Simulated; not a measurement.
in.yaml

```yaml
crystal:
  periodic: [false, false, false]
  atoms:
    - {symbol: Ge, position_ang: [0.000000, -0.018604, 0.000000]}
    - {symbol: H, position_ang: [0.000000, 0.670384, -1.194289]}
    - {symbol: H, position_ang: [0.000000, 0.670384, 1.194289]}
basis:
  gaussian: {orbitals: cc-pVDZ}
magnetization: {spin_polarized: false, initial_magnetization: 2}
correlation: {method: fic_mrcisd_q, electrons: outside_noble_gas, active_space: {window: {electrons: 4, orbitals: 4}}}
```

```sh
$ dft run in.yaml --threads 1 --pin off --events-out ev --progress --plain --max-ram 2393MiB
```

The program prints:

```
413 factors; integrals over basis functions are off by at most 1.0e-3 eV
mean field evaluation 1: about -56501.3518 eV, gradient 7.8e0 eV
mean field evaluation 2: about -56501.3536 eV, gradient 7.8e0 eV
mean field evaluation 4: about -56501.9329 eV, gradient 6.6e-1 eV
mean field evaluation 8: about -56501.9370 eV, gradient 9.2e-6 eV
mean field -56501.93701713 eV, -2076.4078869911 hartree, gradient 2.8e-6 eV, S^2 2.000000; 0 other end points of the search recorded, 0 dependent functions left out
reference -56501.93701713 eV, -2076.4078869911 hartree; 18, 16 occupied and 19, 21 virtual orbitals, 413 factors
state -56502.29476297 eV, -2076.4210339084 hartree
contracted CI cycle   1: correlation 0.00000000 eV, 0.0000000000 hartree, residual 1.06e1 eV
contracted CI cycle   2: correlation -1.96891564 eV, -0.0723563153 hartree, residual 1.88e0 eV
contracted CI cycle   3: correlation -2.04407419 eV, -0.0751183408 hartree, residual 5.27e-1 eV
contracted CI cycle   4: correlation -2.04963768 eV, -0.0753227955 hartree, residual 1.52e-1 eV
contracted CI cycle   5: correlation -2.05013597 eV, -0.0753411074 hartree, residual 4.76e-2 eV
contracted CI cycle   6: correlation -2.05018804 eV, -0.0753430207 hartree, residual 1.55e-2 eV
contracted CI cycle   7: correlation -2.05019346 eV, -0.0753432199 hartree, residual 5.22e-3 eV
contracted CI cycle   8: correlation -2.05019407 eV, -0.0753432422 hartree, residual 1.90e-3 eV
contracted CI cycle   9: correlation -2.05019413 eV, -0.0753432447 hartree, residual 6.26e-4 eV
state -56502.29476297 eV, -2076.4210339084 hartree; corrected -56504.44012186 eV, -2076.4998743933 hartree
Total energy: -56504.44012186 eV, -2076.4998743933 hartree
```

Natural occupations: 1.9822 1.0007 1.0000 0.0170.

Ran on 1 thread of Arm Neoverse V1, shared host: 1.2 s wall, 0.09 GiB peak host memory.
